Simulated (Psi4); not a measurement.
HLi, charge +1, doublet, at the geometry of the source list (a state made from the parent by changing its charge; the spin is typed, not shown lowest); HF/cc-pVDZ in Psi4 1.11.

Input for Psi4:
```
memory 2 GB

molecule mol {
1 2
  Li    0.000000    0.000000    0.820000
  H     0.000000    0.000000   -0.820000
}

set basis cc-pvdz
set reference uhf
set scf_type pk
set puream true
set d_convergence 1e-8

energy('scf')
print_variables()
```

It wrote (shortened):

```
   => Loading Basis Set <=

    Name: CC-PVDZ
    Role: ORBITAL
    Keyword: BASIS

         ---------------------------------------------------------
                                   SCF
               by Justin Turney, Rob Parrish, Andy Simmonett
                          and Daniel G. A. Smith
                              UHF Reference
         ---------------------------------------------------------

  ==> Geometry <==

    Molecular point group: c2v
    Full point group: C_inf_v

    Geometry (in Angstrom), charge = 1, multiplicity = 2:

       Center              X                  Y                   Z               Mass
    ------------   -----------------  -----------------  -----------------  -----------------
         LI           0.000000000000     0.000000000000     0.205990576603     7.016003436600
         H            0.000000000000     0.000000000000    -1.434009423397     1.007825032230

  Running in c2v symmetry.

  Rotational constants: A = ************  B =      7.11239  C =      7.11239 [cm^-1]
  Rotational constants: A = ************  B = 213224.05825  C = 213224.05825 [MHz]
  Nuclear repulsion =    0.968007092689024

  Charge       = 1
  Multiplicity = 2
  Electrons    = 3
  Nalpha       = 2
  Nbeta        = 1

  ==> Algorithm <==

  SCF Algorithm Type is PK.
  DIIS enabled.
  MOM disabled.
  Fractional occupation disabled.
  Guess Type is SAD.
  Energy threshold   = 1.00e-06
  Density threshold  = 1.00e-08
  Integral threshold = 1.00e-12

  ==> Primary Basis <==

  Basis Set: CC-PVDZ
    Blend: CC-PVDZ
    Number of shells: 9
    Number of basis functions: 19
    Number of Cartesian functions: 20
    Spherical Harmonics?: true
    Max angular momentum: 2

  ==> Integral Setup <==

  Using in-core PK algorithm.
   Calculation information:
      Number of atoms:                   2
      Number of AO shells:               9
      Number of primitives:             30
      Number of atomic orbitals:        20
      Number of basis functions:        19

      Integral cutoff                 1.00e-12
      Number of threads:                 1

  Performing in-core PK
  Using 36290 doubles for integral storage.
  We computed 1035 shell quartets total.
  Whereas there are 1035 unique shell quartets.

  ==> DiskJK: Disk-Based J/K Matrices <==

    J tasked:                  Yes
    K tasked:                  Yes
    wK tasked:                  No
    Schwarz Cutoff:          1E-12

  Minimum eigenvalue in the overlap matrix is 1.1724104111E-02.
  Reciprocal condition number of the overlap matrix is 3.8231539381E-03.
    Using symmetric orthogonalization.

  ==> Pre-Iterations <==

  SCF Guess: Superposition of Atomic Densities via on-the-fly atomic UHF (no occupation information).

   -------------------------
    Irrep   Nso     Nmo
   -------------------------
     A1        10      10
     A2         1       1
     B1         4       4
     B2         4       4
   -------------------------
    Total      19      19
   -------------------------

  ==> Iterations <==

                        Total Energy        Delta E     RMS |[F,P]|

   @UHF iter SAD:    -7.70055532733643   -7.70056e+00   0.00000e+00
   @UHF iter   1:    -7.71075619316289   -1.02009e-02   9.12248e-03 DIIS/ADIIS
   @UHF iter   2:    -7.72619314129976   -1.54369e-02   3.23246e-03 DIIS/ADIIS
   @UHF iter   3:    -7.72835788972578   -2.16475e-03   1.88996e-04 DIIS/ADIIS
   @UHF iter   4:    -7.72836495802924   -7.06830e-06   2.99786e-05 DIIS
   @UHF iter   5:    -7.72836515863033   -2.00601e-07   5.11528e-06 DIIS
   @UHF iter   6:    -7.72836516395767   -5.32734e-09   3.80695e-07 DIIS
   @UHF iter   7:    -7.72836516398348   -2.58069e-11   2.84295e-08 DIIS
   @UHF iter   8:    -7.72836516398365   -1.69642e-13   3.47938e-09 DIIS
  Energy and wave function converged.

  ==> Post-Iterations <==

   @Spin Contamination Metric:   1.779052603E-06
   @S^2 Expected:                7.500000000E-01
   @S^2 Observed:                7.500017791E-01
   @S   Expected:                5.000000000E-01
   @S   Observed:                5.000000000E-01

    Orbital Energies [Eh]
    ---------------------

    Alpha Occupied:

       1A1    -2.783186     2A1    -0.814812

    Alpha Virtual:

       3A1    -0.173073     1B2    -0.133298     1B1    -0.133298
       4A1    -0.076143     2B2    -0.022950     2B1    -0.022950
       5A1    -0.013023     6A1     0.020569     3B1     0.090111
       3B2     0.090111     1A2     0.114064     7A1     0.114064
       8A1     0.281927     9A1     0.474988     4B1     1.293159
       4B2     1.293159    10A1     1.491568

    Beta Occupied:

       1A1    -2.778382

    Beta Virtual:

       2A1    -0.237193     3A1    -0.158247     1B2    -0.126052
       1B1    -0.126052     4A1    -0.053207     2B2    -0.018305
       2B1    -0.018305     5A1    -0.012749     6A1     0.053891
       3B1     0.109136     3B2     0.109136     1A2     0.116435
       7A1     0.116435     8A1     0.312256     9A1     0.625598
       4B1     1.409340     4B2     1.409340    10A1     1.591708

    Final Occupation by Irrep:
             A1    A2    B1    B2
    DOCC [     1,    0,    0,    0 ]
    SOCC [     1,    0,    0,    0 ]
    NA   [     2,    0,    0,    0 ]
    NB   [     1,    0,    0,    0 ]

  @UHF Final Energy:    -7.72836516398365

   => Energetics <=

    Nuclear Repulsion Energy =              0.9680070926890244
    One-Electron Energy =                 -11.0163639421566586
    Two-Electron Energy =                   2.3199916854839850
    Total Energy =                         -7.7283651639836490

  UHF NO Occupations:
  HONO-1 :    1 A1 1.9999991
  HONO-0 :    2 A1 1.0000000
  LUNO+0 :    3 A1 0.0000009
  LUNO+1 :    4 A1 0.0000000
  LUNO+2 :    5 A1 0.0000000
  LUNO+3 :    6 A1 0.0000000

Computation Completed

Properties will be evaluated at   0.000000,   0.000000,   0.000000 [a0]

Properties computed using the SCF density matrix

 Multipole Moments:

 ------------------------------------------------------------------------------------
     Multipole            Electronic (a.u.)      Nuclear  (a.u.)        Total (a.u.)
 ------------------------------------------------------------------------------------

 L = 1.  Multiply by 2.5417464519 to convert [e a0] to [Debye]
 Dipole X            :          0.0000000            0.0000000            0.0000000
 Dipole Y            :          0.0000000            0.0000000            0.0000000
 Dipole Z            :          1.7528990           -1.5420877            0.2108112
 Magnitude           :                                                    0.2108112

 ------------------------------------------------------------------------------------

  Variable Map:
  ----------------------------------------------------------------------------
  "CURRENT ENERGY"           =>      -7.728365163984
  "CURRENT REFERENCE ENERGY" =>      -7.728365163984
  "DD SOLVATION ENERGY"      =>       0.000000000000
  "HF KINETIC ENERGY"        =>       7.801713954593
  "HF POTENTIAL ENERGY"      =>     -15.530079118577
  "HF TOTAL ENERGY"          =>      -7.728365163984
  "HF VIRIAL RATIO"          =>       1.990598374788
  "NUCLEAR REPULSION ENERGY" =>       0.968007092689
  "ONE-ELECTRON ENERGY"      =>     -11.016363942157
  "PCM POLARIZATION ENERGY"  =>       0.000000000000
  "PE ENERGY"                =>       0.000000000000
  "SCF ITERATION ENERGY"     =>      -7.728365163984
  "SCF ITERATIONS"           =>       8.000000000000
  "SCF TOTAL ENERGY"         =>      -7.728365163984
  "TWO-ELECTRON ENERGY"      =>       2.319991685484

  Array Variable Map:
  ----------------------------------------------------------------------------
  "CURRENT DIPOLE"           =>       0.000000000000 ... 0.210811201377 1 by 3
  "SCF DIPOLE"               =>       0.000000000000 ... 0.210811201377 1 by 3
  "SCF TOTAL ENERGIES"       =>      -7.700555327336 ... -7.728365163984 1 by 9
```
